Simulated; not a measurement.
## Molecular dynamics of F2H2Si

Input:

```yaml
crystal:
  periodic: [false, false, false]
  atoms:
    - { symbol: Si, position_ang: [-0.022601, -0.001008, 0.000972] }
    - { symbol: F, position_ang: [-0.01282, -0.0005, 1.595493] }
    - { symbol: F, position_ang: [1.518228, 0.000494, -0.561952] }
    - { symbol: H, position_ang: [-0.743013, 1.260584, -0.474062] }
    - { symbol: H, position_ang: [-0.739537, -1.232379, -0.453031] }
basis:
  gaussian: { orbitals: def2-SVP }
hamiltonian:
  xc: r2scanh
md:
  timestep: 2.0
  n_steps: 40
  ensemble: nvt_langevin
  temperature: 400.0
  initial_velocities: maxwell_boltzmann
  seed: 111563
  friction: 0.001
```

Launched with:

```bash
$ dft run input.yaml --threads 1 --pin off --max-ram 2048MiB --backend cpu --events-out ev --progress --plain --runs-dir out
```

It goes on from the last frame of an earlier run, with new velocities.

Output, in part (step lines, the closing report, with atoms numbered from 0):

```
md step     0: t =     0.00 fs  T =   320.0 K  F+E_penalty+E_count = -13336.64995565 eV  E_kin = 0.206816 eV  (21 SCF iters)
md step     1: t =     2.00 fs  T =   335.1 K  F+E_penalty+E_count = -13336.65788407 eV  E_kin = 0.216580 eV  (22 SCF iters)
md step     2: t =     4.00 fs  T =   263.4 K  F+E_penalty+E_count = -13336.63444762 eV  E_kin = 0.170225 eV  (22 SCF iters)
md step     3: t =     6.00 fs  T =   195.9 K  F+E_penalty+E_count = -13336.58963469 eV  E_kin = 0.126616 eV  (22 SCF iters)
md step     4: t =     8.00 fs  T =   181.9 K  F+E_penalty+E_count = -13336.57368560 eV  E_kin = 0.117573 eV  (22 SCF iters)
md step     5: t =    10.00 fs  T =   192.0 K  F+E_penalty+E_count = -13336.57309681 eV  E_kin = 0.124115 eV  (22 SCF iters)
md step     6: t =    12.00 fs  T =   196.5 K  F+E_penalty+E_count = -13336.56668442 eV  E_kin = 0.127029 eV  (22 SCF iters)
md step     7: t =    14.00 fs  T =   210.0 K  F+E_penalty+E_count = -13336.57852577 eV  E_kin = 0.135703 eV  (22 SCF iters)
md step     8: t =    16.00 fs  T =   251.6 K  F+E_penalty+E_count = -13336.60753020 eV  E_kin = 0.162596 eV  (22 SCF iters)
md step     9: t =    18.00 fs  T =   270.1 K  F+E_penalty+E_count = -13336.60573175 eV  E_kin = 0.174593 eV  (22 SCF iters)
md step    10: t =    20.00 fs  T =   222.9 K  F+E_penalty+E_count = -13336.57916238 eV  E_kin = 0.144081 eV  (23 SCF iters)
md step    11: t =    22.00 fs  T =   213.1 K  F+E_penalty+E_count = -13336.57942110 eV  E_kin = 0.137726 eV  (22 SCF iters)
md step    12: t =    24.00 fs  T =   196.6 K  F+E_penalty+E_count = -13336.57721541 eV  E_kin = 0.127065 eV  (23 SCF iters)
md step    13: t =    26.00 fs  T =   168.2 K  F+E_penalty+E_count = -13336.56000062 eV  E_kin = 0.108711 eV  (22 SCF iters)
md step    14: t =    28.00 fs  T =   187.3 K  F+E_penalty+E_count = -13336.56546639 eV  E_kin = 0.121079 eV  (22 SCF iters)
md step    15: t =    30.00 fs  T =   231.6 K  F+E_penalty+E_count = -13336.59293128 eV  E_kin = 0.149715 eV  (23 SCF iters)
md step    16: t =    32.00 fs  T =   231.9 K  F+E_penalty+E_count = -13336.59467314 eV  E_kin = 0.149907 eV  (22 SCF iters)
md step    17: t =    34.00 fs  T =   217.6 K  F+E_penalty+E_count = -13336.59044894 eV  E_kin = 0.140613 eV  (22 SCF iters)
md step    18: t =    36.00 fs  T =   257.3 K  F+E_penalty+E_count = -13336.61521750 eV  E_kin = 0.166281 eV  (22 SCF iters)
md step    19: t =    38.00 fs  T =   309.1 K  F+E_penalty+E_count = -13336.62586829 eV  E_kin = 0.199749 eV  (23 SCF iters)
md step    20: t =    40.00 fs  T =   297.4 K  F+E_penalty+E_count = -13336.61407029 eV  E_kin = 0.192210 eV  (21 SCF iters)
md step    21: t =    42.00 fs  T =   293.0 K  F+E_penalty+E_count = -13336.61914426 eV  E_kin = 0.189390 eV  (22 SCF iters)
md step    22: t =    44.00 fs  T =   320.9 K  F+E_penalty+E_count = -13336.64252407 eV  E_kin = 0.207407 eV  (22 SCF iters)
md step    23: t =    46.00 fs  T =   309.1 K  F+E_penalty+E_count = -13336.63779828 eV  E_kin = 0.199752 eV  (23 SCF iters)
md step    24: t =    48.00 fs  T =   302.9 K  F+E_penalty+E_count = -13336.62234902 eV  E_kin = 0.195753 eV  (21 SCF iters)
md step    25: t =    50.00 fs  T =   297.3 K  F+E_penalty+E_count = -13336.63459890 eV  E_kin = 0.192123 eV  (22 SCF iters)
md step    26: t =    52.00 fs  T =   287.6 K  F+E_penalty+E_count = -13336.63213698 eV  E_kin = 0.185888 eV  (22 SCF iters)
md step    27: t =    54.00 fs  T =   258.7 K  F+E_penalty+E_count = -13336.60917130 eV  E_kin = 0.167228 eV  (22 SCF iters)
md step    28: t =    56.00 fs  T =   271.7 K  F+E_penalty+E_count = -13336.60086385 eV  E_kin = 0.175582 eV  (22 SCF iters)
md step    29: t =    58.00 fs  T =   306.4 K  F+E_penalty+E_count = -13336.61279739 eV  E_kin = 0.198026 eV  (22 SCF iters)
md step    30: t =    60.00 fs  T =   300.9 K  F+E_penalty+E_count = -13336.61003028 eV  E_kin = 0.194485 eV  (23 SCF iters)
md step    31: t =    62.00 fs  T =   265.4 K  F+E_penalty+E_count = -13336.59186901 eV  E_kin = 0.171520 eV  (23 SCF iters)
md step    32: t =    64.00 fs  T =   272.3 K  F+E_penalty+E_count = -13336.58780144 eV  E_kin = 0.175982 eV  (23 SCF iters)
md step    33: t =    66.00 fs  T =   223.8 K  F+E_penalty+E_count = -13336.56619214 eV  E_kin = 0.144654 eV  (23 SCF iters)
md step    34: t =    68.00 fs  T =   177.4 K  F+E_penalty+E_count = -13336.52787298 eV  E_kin = 0.114664 eV  (23 SCF iters)
md step    35: t =    70.00 fs  T =   147.4 K  F+E_penalty+E_count = -13336.50795910 eV  E_kin = 0.095259 eV  (23 SCF iters)
md step    36: t =    72.00 fs  T =   155.1 K  F+E_penalty+E_count = -13336.51827096 eV  E_kin = 0.100212 eV  (23 SCF iters)
md step    37: t =    74.00 fs  T =   159.8 K  F+E_penalty+E_count = -13336.51894407 eV  E_kin = 0.103308 eV  (21 SCF iters)
md step    38: t =    76.00 fs  T =   148.1 K  F+E_penalty+E_count = -13336.50427342 eV  E_kin = 0.095748 eV  (21 SCF iters)
md step    39: t =    78.00 fs  T =   158.0 K  F+E_penalty+E_count = -13336.51448058 eV  E_kin = 0.102139 eV  (23 SCF iters)
md step    40: t =    80.00 fs  T =   171.7 K  F+E_penalty+E_count = -13336.53076594 eV  E_kin = 0.110971 eV  (22 SCF iters)
Total energy: -13336.53077220 eV, -490.1084660531 hartree
Atom 0 at    -0.119460     0.203086    -0.033524 Å, force     1.905048    -0.612487     0.962125 eV/Å
Atom 1 at     0.295150    -0.201521     1.489765 Å, force    -0.735610     0.514986    -0.083121 eV/Å
Atom 2 at     1.335889    -0.122661    -0.701232 Å, force    -0.794034     0.468578    -0.503790 eV/Å
Atom 3 at    -0.464398     1.653627    -0.152487 Å, force     0.020546    -0.427548    -0.032588 eV/Å
Atom 4 at    -1.079770    -0.813765    -0.451311 Å, force    -0.395950     0.056471    -0.342626 eV/Å
Dipole moment:    -0.426690     0.196035    -0.208378 e Å
```

The run went to its last step. The mean temperature of the second half is 39 % below the set value. A step of 2 fs is long for free X–H stretches (periods near 10 fs) and can bias their spread and the temperature. A run of 0.08 ps of so small a system gives no equilibrium averages.

The same pairs are bonded in the first frame and the last. Pairs count as bonded within 1.25 times the sum of covalent radii (0.12 Å more for H–H).

Last frame:

```xyz
5
Properties=species:S:1:pos:R:3
Si -0.119 0.203 -0.034
F 0.295 -0.202 1.490
F 1.336 -0.123 -0.701
H -0.464 1.654 -0.152
H -1.080 -0.814 -0.451
```

Time of the run: 85 s on 1 thread of Arm Neoverse V1, with other jobs on the host, peak memory 0.11 GiB.
